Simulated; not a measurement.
Input:

Input:
```yaml
crystal:
  periodic: [false, false, false]
  atoms:
    - {symbol: Al, position_ang: [-0.00000000, 0.00000000, 0.00000000]}
    - {symbol: Cl, position_ang: [-1.74959185, -1.11322125, -0.16357785]}
    - {symbol: Cl, position_ang: [0.08094024, 1.92977772, -0.77233253]}
    - {symbol: Cl, position_ang: [1.66865161, -0.81655647, 0.93591038]}
basis:
  gaussian:
    orbitals: STO-3G
total_charge: 1
magnetization: {spin_polarized: true, initial_magnetization: 1}
correlation: {method: ccsd_t, electrons: outside_noble_gas}
```

Q: Predict the final energy.

A: -1602.70079 Eh (CCSD(T)/STO-3G). The basis has 36 functions.

The program attaches cautions to this result: other roots.
